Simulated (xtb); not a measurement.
Cl4Si, triplet, at the geometry of the source list (a higher spin typed on purpose: for a closed-shell molecule this is an excited state); xtb with GFN0-xTB.

Here is a job for xtb.
```
$ xtb mol.xyz --gfn 0 --uhf 2 --acc 1000 --json

# file mol.xyz
5

Cl    -1.18100000    -1.20450000    -1.10200000
Si     0.00000000     0.00000000     0.00000000
Cl    -0.78700000     1.85430000     0.04460000
Cl     0.12880000    -0.72030000     1.87740000
Cl     1.83920000     0.07050000    -0.82000000
```

Question: Write the output that xtb gives for this input, abridged.

Answer: 
```
   ID    Z sym.   atoms
    1   17 Cl     1, 3-5
    2   14 Si     2

           -------------------------------------------------
          |                Calculation Setup                |
           -------------------------------------------------

           -------------------------------------------------
          |                 G F N 0 - x T B                 |
           -------------------------------------------------

          ...................................................
          :                      SETUP                      :
          :.................................................:
          :  # basis functions                  50          :
          :  # atomic orbitals                  45          :
          :  # shells                           15          :
          :  # electrons                        32          :
          :  electronic temp.          300.0000000     K    :
          :  accuracy                 1000.0000000          :
          :  -> integral cutoff          0.2000000E+02      :
          :  -> integral neglect         0.1000000E-04      :
          ...................................................

         :::::::::::::::::::::::::::::::::::::::::::::::::::::
         ::                     SUMMARY                     ::
         :::::::::::::::::::::::::::::::::::::::::::::::::::::
         :: total energy             -18.850147252030 Eh    ::
         :: gradient norm              0.079038198222 Eh/a0 ::
         :: HOMO-LUMO gap              0.000045175629 eV    ::
         ::.................................................::
         :: H0 energy                -18.811508017765 Eh    ::
         :: repulsion energy           0.047451001426 Eh    ::
         :: electrostat energy        -0.083694404203 Eh    ::
         :: -> Gsolv                   0.000000000000 Eh    ::
         ::    -> Gsasa                0.000000000000 Eh    ::
         ::    -> Gshift               0.000000000000 Eh    ::
         :: dispersion energy         -0.002395831488 Eh    ::
         :: short-range corr.          0.000000000000 Eh    ::
         :: add. restraining           0.000000000000 Eh    ::
         :: total charge               0.000000000000 e     ::
         :::::::::::::::::::::::::::::::::::::::::::::::::::::

           -------------------------------------------------
          |                Property Printout                |
[...]
        22                         -0.0812592              -2.2112
        23                         -0.0708127              -1.9269
        24                         -0.0708127              -1.9269
        25                         -0.0708121              -1.9269
        26                         -0.0644740              -1.7544
        27                         -0.0644739              -1.7544
        28                         -0.0644738              -1.7544
       ...                                ...                  ...
        45                          0.7034081              19.1407
      -------------------------------------------------------------
                  HL-Gap            0.0000017 Eh            0.0000 eV
             Fermi-level            0.0000000 Eh            0.0000 eV

     #   Z          covCN         q      C6AA      α(0)
     1  17 Cl       0.817    -0.162   102.164    15.450
     2  14 Si       3.217     0.650   162.752    25.840
     3  17 Cl       0.817    -0.162   102.164    15.450
     4  17 Cl       0.817    -0.162   102.164    15.450
     5  17 Cl       0.817    -0.162   102.164    15.450

 Mol. C6AA /au·bohr⁶  :       2796.932467
 Mol. C8AA /au·bohr⁸  :     134448.468779
 Mol. α(0) /au        :         87.640522

Wiberg/Mayer (AO) data.
largest (>0.10) Wiberg bond orders for each atom

 ---------------------------------------------------------------------------
     #   Z sym  total        # sym  WBO       # sym  WBO       # sym  WBO
 ---------------------------------------------------------------------------
     1  17 Cl   1.059 --     2 Si   0.917
     2  14 Si   3.669 --     3 Cl   0.917     1 Cl   0.917     5 Cl   0.917
                             4 Cl   0.917
     3  17 Cl   1.059 --     2 Si   0.917
     4  17 Cl   1.059 --     2 Si   0.917
     5  17 Cl   1.059 --     2 Si   0.917
 ---------------------------------------------------------------------------

Topologies differ in total number of bonds
Writing topology from bond orders to xtbtopo.mol

 dipole moment from electron density (au)
     X       Y       Z
  -0.0005   0.0009  -0.0002  total (Debye):    0.003

           -------------------------------------------------
          | TOTAL ENERGY              -18.850147252030 Eh   |
          | GRADIENT NORM               0.079038198222 Eh/α |
          | HOMO-LUMO GAP               0.000045175629 eV   |
           -------------------------------------------------

normal termination of xtb
```
